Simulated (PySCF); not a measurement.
# C4H11OS+: NMR shifts, electronic excitations and K edges in gas and solvents, part 2 of 2

PySCF 2.14.0. Atoms count from 0.

## 5. Excited states and response: CAM-B3LYP/def2-SVPD

What the job is given:

```
{"job": {"kind": "uv", "xc": "CAM-B3LYP", "basis": "def2-SVPD", "dynamic": true, "nstates": 6, "ntriplets": 0}, "charge": 1, "multiplicity": 1}
C     -2.185246    -0.179461     0.272141
C     -0.882936    -0.833661    -0.143639
S      0.519918     0.100015     0.470162
C      1.966260    -0.833942     0.046499
C      0.612743     1.597141    -0.476512
O      0.423220     0.358293     1.899498
H     -3.012793    -0.839443    -0.024306
H     -2.229010    -0.046770     1.361989
H     -2.345730     0.790236    -0.219911
H     -0.753835    -0.938459    -1.233127
H     -0.747304    -1.820682     0.329046
H      1.994386    -1.035869    -1.033230
H      2.831686    -0.238190     0.370548
H      1.914423    -1.765290     0.628564
H      0.722130     1.373368    -1.546678
H      1.478569     2.153060    -0.088723
H     -0.308688     2.160258    -0.272972
```

Level: TDDFT CAM-B3LYP/def2-SVPD, vertical, gas phase, core orbitals frozen in the response.

The log of the run:

```text
coarse grid: 13880 points
cycle   1  E = -631.4693207098  dE =  1.350e+00  |g| = 9.357e-01  |ddm| = 5.361e+00
cycle   2  E = -631.0647054596  dE =  4.046e-01  |g| = 1.746e+00  |ddm| = 2.882e+00
cycle   3  E = -631.6591028852  dE = -5.944e-01  |g| = 1.211e-01  |ddm| = 1.791e+00
cycle   4  E = -631.6617992678  dE = -2.696e-03  |g| = 6.228e-02  |ddm| = 2.582e-01
cycle   5  E = -631.6627014136  dE = -9.021e-04  |g| = 2.973e-03  |ddm| = 8.914e-02
cycle   6  E = -631.6627041991  dE = -2.786e-06  |g| = 1.139e-03  |ddm| = 8.640e-03
final grid: 126880 points
cycle   7  E = -631.7494262969  dE = -3.236e-05  |g| = 4.083e-03  |ddm| = 6.067e-02
cycle   8  E = -631.7494270165  dE = -7.196e-07  |g| = 3.831e-03  |ddm| = 1.297e-02
cycle   9  E = -631.7494304652  dE = -3.449e-06  |g| = 7.430e-04  |ddm| = 5.195e-03
cycle  10  E = -631.7494305626  dE = -9.735e-08  |g| = 1.898e-04  |ddm| = 8.232e-04
cycle  11  E = -631.7494305697  dE = -7.141e-09  |g| = 4.988e-05  |ddm| = 3.063e-04
cycle  12  E = -631.7494305704  dE = -6.437e-10  |g| = 6.909e-06  |ddm| = 8.729e-05
converged SCF energy = -631.7494305704

Static polarisability (au): isotropic 68.457, principal 62.976 66.608 75.788

Singlet excitations
state   eV       nm        f      main configurations
  1   7.8485    158.0   0.00350   H->L 0.48, H->L+1 0.39
  2   7.9418    156.1   0.00560   H-1->L 0.48, H-1->L+1 0.40
  3   8.6028    144.1   0.00550   H->L+2 0.55, H->L+3 0.12, H-1->L+3 0.09
  4   8.8801    139.6   0.02001   H-1->L+2 0.34, H->L+3 0.24, H->L+4 0.11
  5   8.9379    138.7   0.02720   H-1->L+4 0.39, H-1->L+3 0.28
  6   9.1323    135.8   0.03717   H->L 0.28, H->L+4 0.20, H->L+1 0.14
```

It took 74 s on 1 thread of Arm Neoverse N1, shared host; peak memory 1 GiB.

Frontier orbitals and where they lie:

| orbital | eV | atoms |
| --- | --- | --- |
| HOMO−3 | -16.84 | C0 37 %, H6 18 %, O5 13 % |
| HOMO−2 | -16.49 | C0 36 %, C1 18 %, H8 15 % |
| HOMO−1 | -15.40 | O5 66 %, S2 12 %, C3 10 % |
| HOMO | -15.24 | O5 57 %, S2 13 %, C1 12 % |
| LUMO | -3.49 | S2 26 %, H14 10 %, H9 9 % |
| LUMO+1 | -2.89 | S2 31 %, C4 11 %, C3 10 % |
| LUMO+2 | -2.67 | S2 27 %, C4 15 %, C1 10 % |

With each of the 6 states as a Gaussian band of 0.4 eV half-width at 1/e, the curve within the window shown has maxima at 155 nm (ε 380), 137 nm (ε 3,200) L/(mol cm). Beyond the last state computed it falls off for lack of states. The curve at chosen wavelengths:

nm, ε (L/mol/cm) and a bar:
```
      131       1220 ###########
      133       2085 ###################
      134       2508 #######################
      136       3117 #############################
      137       3239 ##############################
      139       3076 ############################
      140       2825 ##########################
      142       2144 ####################
      143       1782 ################
      145       1145 ##########
      147        705 ######
      148        563 #####
      150        409 ####
      151        379 ###
      153        370 ###
      154        376 ###
      156        380 ###
      158        356 ###
      159        332 ###
      161        267 ##
      162        231 ##
      164        161 #
      165        129 #
      167         79 
      168         59 
      170         32
```

Further results of this job:

| property | computed |
| --- | --- |
| polarisability (Å³) | 10.14 |
| HOMO–LUMO gap (eV) | 11.76 |
| −ε(HOMO) (eV) | 15.24 |
| C6 with itself (au) | 2156 |

## 6. Excited states and response: CAM-B3LYP/def2-SVPD in chloroform

Settings changed since step 5:

```diff
@@ -1,2 +1,2 @@
-{"job": {"kind": "uv", "xc": "CAM-B3LYP", "basis": "def2-SVPD", "dynamic": true, "nstates": 6, "ntriplets": 0}, "charge": 1, "multiplicity": 1}
+{"job": {"kind": "uv", "xc": "CAM-B3LYP", "basis": "def2-SVPD", "solvent": "chloroform", "nstates": 6, "ntriplets": 0}, "charge": 1, "multiplicity": 1}
 C     -2.185246    -0.179461     0.272141
```

With the program's defaults for keys left out, this is: TDDFT CAM-B3LYP/def2-SVPD, vertical, IEF-PCM chloroform (non-equilibrium linear response), core orbitals frozen in the response.

The log of the run:

```text
coarse grid: 13880 points
cycle   1  E = -631.5667454129  dE =  1.253e+00  |g| = 9.000e-01  |ddm| = 5.361e+00
cycle   2  E = -631.3083781418  dE =  2.584e-01  |g| = 1.493e+00  |ddm| = 2.678e+00
cycle   3  E = -631.7382440827  dE = -4.299e-01  |g| = 1.073e-01  |ddm| = 1.547e+00
cycle   4  E = -631.7403884290  dE = -2.144e-03  |g| = 4.820e-02  |ddm| = 2.131e-01
cycle   5  E = -631.7409279529  dE = -5.395e-04  |g| = 2.751e-03  |ddm| = 7.256e-02
cycle   6  E = -631.7409301724  dE = -2.220e-06  |g| = 1.096e-03  |ddm| = 7.657e-03
final grid: 126880 points
cycle   7  E = -631.8276208657  dE = -3.241e-05  |g| = 4.192e-03  |ddm| = 5.991e-02
cycle   8  E = -631.8276216112  dE = -7.455e-07  |g| = 3.966e-03  |ddm| = 1.359e-02
cycle   9  E = -631.8276252603  dE = -3.649e-06  |g| = 7.532e-04  |ddm| = 5.375e-03
cycle  10  E = -631.8276253591  dE = -9.875e-08  |g| = 1.683e-04  |ddm| = 7.935e-04
cycle  11  E = -631.8276253650  dE = -5.937e-09  |g| = 4.006e-05  |ddm| = 3.056e-04
cycle  12  E = -631.8276253654  dE = -4.143e-10  |g| = 6.298e-06  |ddm| = 7.237e-05
converged SCF energy = -631.8276253654

Static polarisability (au): isotropic 84.584, principal 79.678 82.661 91.413

Singlet excitations
state   eV       nm        f      main configurations
  1   7.9998    155.0   0.00793   H->L 0.55, H->L+1 0.31
  2   8.0936    153.2   0.01086   H-1->L 0.55, H-1->L+1 0.31
  3   8.8088    140.8   0.01178   H->L+2 0.33, H->L+5 0.22, H->L+3 0.10
  4   9.0999    136.2   0.05813   H-1->L+2 0.21, H->L+7 0.19, H-1->L+5 0.14
  5   9.1479    135.5   0.04665   H-1->L+5 0.30, H-1->L+7 0.25, H-1->L+6 0.11
  6   9.3421    132.7   0.01348   H->L 0.27, H->L+1 0.25, H->L+6 0.25
```

Wall time 63 s (1 thread of Arm Neoverse N1, shared host); peak memory 1.1 GiB.

Key values: HOMO -11.87 eV, LUMO -0.04 eV; lowest singlet 8.00 eV.

## 7. Excited states and response: CAM-B3LYP/def2-SVPD in dichloromethane

Settings changed since step 6:

```diff
@@ -1,2 +1,2 @@
-{"job": {"kind": "uv", "xc": "CAM-B3LYP", "basis": "def2-SVPD", "solvent": "chloroform", "nstates": 6, "ntriplets": 0}, "charge": 1, "multiplicity": 1}
+{"job": {"kind": "uv", "xc": "CAM-B3LYP", "basis": "def2-SVPD", "solvent": "dichloromethane", "nstates": 6, "ntriplets": 0}, "charge": 1, "multiplicity": 1}
 C     -2.185246    -0.179461     0.272141
```

With the program's defaults for keys left out, this is: TDDFT CAM-B3LYP/def2-SVPD, vertical, IEF-PCM dichloromethane (non-equilibrium linear response), core orbitals frozen in the response.

The log of the run:

```text
coarse grid: 13880 points
cycle   1  E = -631.5805864980  dE =  1.239e+00  |g| = 8.942e-01  |ddm| = 5.361e+00
cycle   2  E = -631.3412888504  dE =  2.393e-01  |g| = 1.456e+00  |ddm| = 2.652e+00
cycle   3  E = -631.7491554230  dE = -4.079e-01  |g| = 1.056e-01  |ddm| = 1.513e+00
cycle   4  E = -631.7512369195  dE = -2.081e-03  |g| = 4.624e-02  |ddm| = 2.079e-01
cycle   5  E = -631.7517343025  dE = -4.974e-04  |g| = 2.757e-03  |ddm| = 7.051e-02
cycle   6  E = -631.7517365189  dE = -2.216e-06  |g| = 1.109e-03  |ddm| = 7.635e-03
final grid: 126880 points
cycle   7  E = -631.8384203671  dE = -3.240e-05  |g| = 4.209e-03  |ddm| = 5.974e-02
cycle   8  E = -631.8384211356  dE = -7.685e-07  |g| = 3.977e-03  |ddm| = 1.369e-02
cycle   9  E = -631.8384248006  dE = -3.665e-06  |g| = 7.459e-04  |ddm| = 5.402e-03
cycle  10  E = -631.8384248971  dE = -9.657e-08  |g| = 1.670e-04  |ddm| = 7.840e-04
cycle  11  E = -631.8384249030  dE = -5.870e-09  |g| = 3.878e-05  |ddm| = 3.070e-04
cycle  12  E = -631.8384249034  dE = -3.936e-10  |g| = 6.202e-06  |ddm| = 7.058e-05
converged SCF energy = -631.8384249034

Static polarisability (au): isotropic 88.390, principal 83.959 86.524 94.687

Singlet excitations
state   eV       nm        f      main configurations
  1   8.0294    154.4   0.00874   H->L 0.57, H->L+1 0.26
  2   8.1236    152.6   0.01160   H-1->L 0.57, H-1->L+1 0.26
  3   8.8518    140.1   0.01218   H->L+5 0.30, H->L+2 0.27, H->L+3 0.08
  4   9.1467    135.6   0.06271   H->L+7 0.22, H-1->L+5 0.20, H-1->L+2 0.17
  5   9.1941    134.9   0.04761   H-1->L+7 0.32, H-1->L+5 0.26, H->L+5 0.09
  6   9.3760    132.2   0.00567   H->L+1 0.31, H->L 0.27, H->L+6 0.22
```

Run time: 64 s. Hardware: 1 thread of Arm Neoverse N1, shared host; peak memory 1.1 GiB.

This run: HOMO -11.45 eV, LUMO 0.39 eV; lowest singlet 8.03 eV.

## 8. Core excitations: BHandHLYP/def2-SVPD+aug-pcX-1+pcseg-1

Settings changed since step 7:

```diff
@@ -1,2 +1,2 @@
-{"job": {"kind": "uv", "xc": "CAM-B3LYP", "basis": "def2-SVPD", "solvent": "dichloromethane", "nstates": 6, "ntriplets": 0}, "charge": 1, "multiplicity": 1}
+{"job": {"kind": "xas", "xc": "BHandHLYP", "basis": {"default": "aug-pcX-1", "H": "pcseg-1", "S": "def2-SVPD"}}, "charge": 1, "multiplicity": 1}
 C     -2.185246    -0.179461     0.272141
```

With the program's defaults for keys left out, this is: core-valence-separated TDA BHandHLYP/aug-pcX-1 H:pcseg-1 S:def2-SVPD, K edges, non-relativistic, gas phase.

The log of the run:

```text
coarse grid: 13880 points
cycle   1  E = -631.6091624665  dE =  1.345e+00  |g| = 8.963e-01  |ddm| = 4.411e+00
cycle   2  E = -631.3591767409  dE =  2.500e-01  |g| = 1.484e+00  |ddm| = 2.248e+00
cycle   3  E = -631.7799187321  dE = -4.207e-01  |g| = 1.120e-01  |ddm| = 1.401e+00
cycle   4  E = -631.7820052452  dE = -2.087e-03  |g| = 5.715e-02  |ddm| = 1.814e-01
cycle   5  E = -631.7827520720  dE = -7.468e-04  |g| = 3.522e-03  |ddm| = 7.704e-02
cycle   6  E = -631.7827549744  dE = -2.902e-06  |g| = 1.104e-03  |ddm| = 6.169e-03
final grid: 126880 points
cycle   7  E = -631.8427216193  dE = -7.012e-05  |g| = 3.774e-03  |ddm| = 4.024e-02
cycle   8  E = -631.8427225650  dE = -9.456e-07  |g| = 2.956e-03  |ddm| = 6.647e-03
cycle   9  E = -631.8427245793  dE = -2.014e-06  |g| = 5.139e-04  |ddm| = 2.996e-03
cycle  10  E = -631.8427246087  dE = -2.934e-08  |g| = 3.499e-04  |ddm| = 7.134e-04
cycle  11  E = -631.8427246297  dE = -2.105e-08  |g| = 3.601e-05  |ddm| = 2.835e-04
cycle  12  E = -631.8427246300  dE = -3.270e-10  |g| = 1.081e-05  |ddm| = 5.621e-05
converged SCF energy = -631.8427246300

C K edge
   eV          f      from atoms
  285.536   0.07092   C1
  285.580   0.06985   C3
  285.589   0.04930   C4
  286.171   0.00133   C0
  286.493   0.02650   C0
  286.843   0.01661   C0
  286.925   0.00988   C0
  287.124   0.01557   C0
  287.264   0.00669   C4
  287.281   0.00640   C3
  287.320   0.01022   C1
  287.409   0.01201   C0
  287.552   0.00333   C3
  287.560   0.00426   C4
  287.684   0.01436   C0
  287.729   0.02140   C1
  287.751   0.01581   C4
  287.778   0.02052   C3
  287.883   0.01011   C1
  287.964   0.00388   C0

O K edge
   eV          f      from atoms
  531.136   0.04507   O5
  533.226   0.02360   O5
  533.364   0.02462   O5
  534.614   0.00304   O5
  535.094   0.00013   O5
  535.693   0.00269   O5
  535.808   0.00188   O5
  535.901   0.00121   O5
```

It took 40 s on 1 thread of Arm Neoverse N1, shared host; peak memory 0.91 GiB.

## 9. Run by run: NMR shifts

Shifts (ppm) of some atoms, chosen among heavy atoms and hydrogens apart, means over like atoms, with basis size and wall time:

| run | C1 | C3 | C0 | H9 | H6 | S2 | O5 | functions | time |
| --- | --- | --- | --- | --- | --- | --- | --- | --- | --- |
| PBE0/pcSseg-1 in chloroform | 54.7 | 41.0 | 5.8 | 3.38 | 1.75 | 283 | 101.4 | 164 | 34 s |
| PBE0/pcSseg-1 in dichloromethane | 54.7 | 41.1 | 6.0 | 3.43 | 1.71 | 285 | 99.6 | 164 | 31 s |

The continuum's effect on the ground state:

| solvent | ε | polarisation energy (Eh) |
| --- | --- | --- |
| chloroform | 4.71 | -0.0794 |
| dichloromethane | 8.93 | -0.0909 |

## 10. Side by side: electronic excitations

Excitations and ground-state properties, with basis size and wall time:

| run | lowest singlet (eV) | brightest (eV) | f | gap (eV) | α (Å³) | functions | time |
| --- | --- | --- | --- | --- | --- | --- | --- |
| CAM-B3LYP/def2-SVPD | 7.85 | 9.13 | 0.037 | 11.76 | 10.14 | 218 | 74 s |
| CAM-B3LYP/def2-SVPD in chloroform | 8.00 | 9.10 | 0.058 | 11.83 | 12.53 | 218 | 63 s |
| CAM-B3LYP/def2-SVPD in dichloromethane | 8.03 | 9.15 | 0.063 | 11.84 | 13.10 | 218 | 64 s |

The continuum's effect on the ground state:

| solvent | ε | polarisation energy (Eh) |
| --- | --- | --- |
| chloroform | 4.71 | -0.0803 |
| dichloromethane | 8.93 | -0.0921 |

## 11. What came out

This closing draws on all 2 parts.

| quantity | value |
| --- | --- |
| point group | C1 |
| rotational constants (main isotopes) | 3.85, 2.22, 2.13 GHz |
| 13C shifts against TMS (PBE0/pcSseg-1, chloroform, means over atoms taken as alike) | 54.7, 41.0, 5.8 ppm |
| 1H shifts against TMS (PBE0/pcSseg-1, chloroform, means over atoms taken as alike) | 3.40, 3.38, 1.75 ppm |
| 33S shifts against CS2 (PBE0/pcSseg-1, chloroform) | 283 ppm |
| 17O shifts against H2O (PBE0/pcSseg-1, chloroform) | 101.4 ppm |
| lowest singlet (CAM-B3LYP/def2-SVPD) | 7.85 eV (158 nm), f = 0.004 |
| brightest single state of those computed | state 6, 9.13 eV, f = 0.037 |
| C K edge | first line 285.54 eV, strongest 285.54 eV (f = 0.071) |
| O K edge | first line 531.14 eV, strongest 531.14 eV (f = 0.045) |
| range of the shift of O5 | 99.6 to 101.4 ppm |
| range of the lowest singlet | 7.85 to 8.03 eV |

**Reading.** The optimisation took 8 steps and gained 0.264 eV; among the close pairs (by a distance rule), S2–C3 changed most, from 1.847 to 1.773 Å. No frequency check was run at this level, so the end point may be a saddle. At PBE0/pcSseg-1: The widest tensor belongs to S2: span 286 ppm, with a paramagnetic part of -845 ppm. The first singlet state (HOMO→LUMO 0.48, HOMO→LUMO+1 0.39) lies at 7.85 eV and is weak; of the 6 states computed, the strongest absorption comes from state 6 at 9.13 eV (the last computed, so partners may be missing). At the C edge the strongest single line lifts a 1s electron of C1 into several orbitals, led by LUMO+5 (weight 0.51), and it is the first line. At the O edge the strongest single line lifts a 1s electron of O5 into several orbitals, led by LUMO+1 (weight 0.26), and it is the first line. Absolute edge energies from this method are off by several eV; spacings are better. In ppm, O5 moves most: its shift spreads over 1.7 ppm, from 99.6 (PBE0/pcSseg-1 in dichloromethane) to 101.4 (PBE0/pcSseg-1 in chloroform). The continuum holds electrostatics alone: no hydrogen bonds to the solvent, and the gas-phase geometry is kept. The lowest singlet runs from 7.85 eV (CAM-B3LYP/def2-SVPD) to 8.03 eV (CAM-B3LYP/def2-SVPD in dichloromethane), while the orbital gap spans 11.76 to 11.84 eV. The lowest state need not be the same one in every run.
